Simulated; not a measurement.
Task: a composite energy at a relaxed geometry of H3NSi, SMILES N[SiH], with the program's Python interface. Give the script and its output. Level of theory (for the species named): PBE0, def2-SVP basis, multiplicity 1.

```yaml
atoms:
  - { symbol: N, position_ang: [-0.2074, -0.6667, 0.4289] }
  - { symbol: Si, position_ang: [0.4737, 0.9001, 0.5943] }
  - { symbol: H, position_ang: [0.2725, -1.2105, -0.2086] }
  - { symbol: H, position_ang: [-1.0805, -0.5159, -0.0567] }
  - { symbol: H, position_ang: [0.5916, 1.4193, -0.7993] }
```

`h3nsi.py`
```python
'''Relax H3NSi cheaply, then refine its energy.'''

import itertools

import dft as az
from ase.data import atomic_numbers, covalent_radii
import numpy as np

molecule = (
    az.Crystal.molecule()
    .atom('N', (-0.2074, -0.6667, 0.4289))
    .atom('Si', (0.4737, 0.9001, 0.5943))
    .atom('H', (0.2725, -1.2105, -0.2086))
    .atom('H', (-1.0805, -0.5159, -0.0567))
    .atom('H', (0.5916, 1.4193, -0.7993))
)

model = (
    molecule.calculation()
    .basis(gaussian='def2-SVP')  # the orbital basis, by name
    .functional('PBE0')
)
symbols = [site.symbol for site in molecule.cartesian_sites]
start = np.array([site.position_ang for site in molecule.cartesian_sites], dtype=float)
rep = model.relax(force_tolerance=0.01, max_steps=100).run(threads=1, backend='cpu').report
end = np.array(rep['positions_ang'])
# pairs closer than 1.2 times the sum of covalent radii, before or after
radius = [covalent_radii[atomic_numbers[s]] for s in symbols]
span = lambda where, i, j: np.linalg.norm(where[i] - where[j])
bonded = [(i, j) for i, j in itertools.combinations(range(len(symbols)), 2) if min(span(start, i, j), span(end, i, j)) < 1.2 * (radius[i] + radius[j])]
print('pair        before    after (A)')
for i, j in bonded:
    print(f'{symbols[i]}{i}-{symbols[j]}{j}'.ljust(10), f'{span(start, i, j):8.4f} {span(end, i, j):8.4f}')

minimum = az.Crystal.molecule()
for symbol, place in zip(symbols, end):
    minimum = minimum.atom(symbol, place.tolist())
at_minimum = minimum.calculation()
# MP2 extrapolated to the basis limit, plus the small-basis difference CCSD(T) - MP2
level = lambda method, basis: at_minimum.basis(gaussian=basis).correlation(method).run(threads=1, backend='cpu').report
small, large, cluster = level('mp2', 'cc-pVDZ'), level('mp2', 'cc-pVTZ'), level('ccsd_t', 'cc-pVDZ')
corr = lambda each: (each['free_energy_ev'] - each['reference_energy_ev']) / 27.211386246
mp2_limit = (27 * corr(large) - 8 * corr(small)) / 19
pieces = {'HF / cc-pVTZ': large['reference_energy_ev'] / 27.211386246, 'MP2 correlation, DZ-TZ limit': mp2_limit, 'CCSD(T) - MP2 / cc-pVDZ': corr(cluster) - corr(small)}
for name, value in pieces.items():
    print(f'{name:32s} {value:14.6f} Ha')
print(f'{"sum":32s} {sum(pieces.values()):14.6f} Ha')
print('T1 diagnostic', round(cluster['correlation']['coupled_cluster']['t1_diagnostic'], 4))
```

Output of `python h3nsi.py`:
```text
pair        before    after (A)
N0-Si1       1.7164   1.7181
N0-H2        0.9656   1.0154
N0-H3        1.0104   1.0154
Si1-H4       1.4918   1.5391
HF / cc-pVTZ                        -345.145778 Ha
MP2 correlation, DZ-TZ limit          -0.351470 Ha
CCSD(T) - MP2 / cc-pVDZ               -0.038084 Ha
sum                                 -345.535332 Ha
T1 diagnostic 0.0179
```

Caveats:
- The settings weren't tested for convergence.
- The sum leaves out core correlation, relativity, the Hartree-Fock basis error and zero-point energy; a DZ-TZ extrapolation is rough.
- Inner cores stay frozen, so this is valence correlation.
- For Al to Cl the sets with a tight d function, cc-pV(X+d)Z, are usual.
- An extrapolation from small basis sets is rough.
- Finished in 8.9 s on 1 thread of Intel(R) Xeon(R) Platinum 8488C (Sapphire Rapids) (shared host), peak memory 0.22 GiB.

(A comment or docstring line of the script was reworded after the run, the code is as it ran; lines on the test bed's own set-up are left out of the output.)
